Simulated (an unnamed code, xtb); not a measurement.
**Ranking isomers of C2P2**

3 gas-phase structures of C2P2, found in a search over its isomers (lower ones may exist). Each was relaxed with GFN2-xTB:

A. a singlet given by its coordinates
B. a singlet given by its coordinates
C. `[C]=C1P=P1`, a singlet

B (Å):

```yaml
atoms:
  - { symbol: C, position_ang: [-0.6241, -0.8879, -0.9933] }
  - { symbol: C, position_ang: [0.6006, -0.4463, -1.1171] }
  - { symbol: P, position_ang: [-2.1040, -1.4276, -0.8494] }
  - { symbol: P, position_ang: [2.0824, 0.0888, -1.2592] }
```

Close contacts (Å): C1–C2 1.31, C1–P3 1.58, C2–P4 1.58.

A (Å):

```xyz
4

C    -0.6583    0.1687   -0.7109
C    -1.1060   -1.1132   -0.3393
P    -0.0589    1.3853   -1.5754
P    -1.3341   -0.1810    1.0350
```

Close contacts (Å): C1–C2 1.41, C1–P3 1.61, C1–P4 1.90, C2–P4 1.68.

Q: Which do you expect lowest at r2SCAN-D4/def2-SVP, and how would the others follow?

A: Calculated order at r2SCAN-D4/def2-SVP: B (0.0), A (219.0), C (250.0) kJ/mol.

Energies above the lowest of each column, in kJ/mol; the last columns are at PBE0-D3(BJ)/def2-SVP geometries and were run for some of them only (a dash: not run or not comparable):

| structure | GFN2-xTB | HF/STO-3G | r2SCAN-D4/def2-SVP | PBE0-D3(BJ)/def2-SVP | CCSD(T)/def2-TZVPP |
| --- | --- | --- | --- | --- | --- |
| B | 0.0 | 0.0 | 0.0 | 0.0 | 0.0 |
| A | 188.3 | 254.0 | 219.0 | 210.8 | 207.3 |
| C | 191.0 | 171.2 | 250.0 | – | – |

Every level run on B puts it lowest or level with the lowest. Frequencies (PBE0-D3(BJ)/def2-SVP) were run for A, B alone. Large T1 diagnostics make some coupled-cluster values less sure.

Programs: unnamed code, xtb 6.7.1.

Wall time of the runs with 4 atoms in the input: unnamed code (12 runs), 0.14 to 19 s each. They ran on one thread of Arm Neoverse V1. The times give a sense of scale. The hosts were shared, so the times are rough. The unnamed code was a development build.
